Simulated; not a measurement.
System: carbon atom, C (charge 0, triplet).

Basis-set convergence of Hartree-Fock and CCSD(T) correlation energies (hartree) with the program. Correlated levels leave the core frozen unless marked. Open shells are spin-unrestricted. No spin-orbit coupling. No relativistic terms.

```csv
basis,functions,E(HF),"E(corr, CCSD(T))"
def2-SVPD,20,-37.64626,-0.07572
def2-TZVPPD,37,-37.69253,-0.08883
def2-QZVPPD,63,-37.69365,-0.09291
```

Extrapolating the two largest sets (X = 3 and 4) as X^-3: E(corr) = (64·(-0.09291) - 27·(-0.08883))/37 = -0.0959 Eh, an estimate of the basis-set limit. The largest set recovers 96.9 % of it, the smallest 79.0 %.
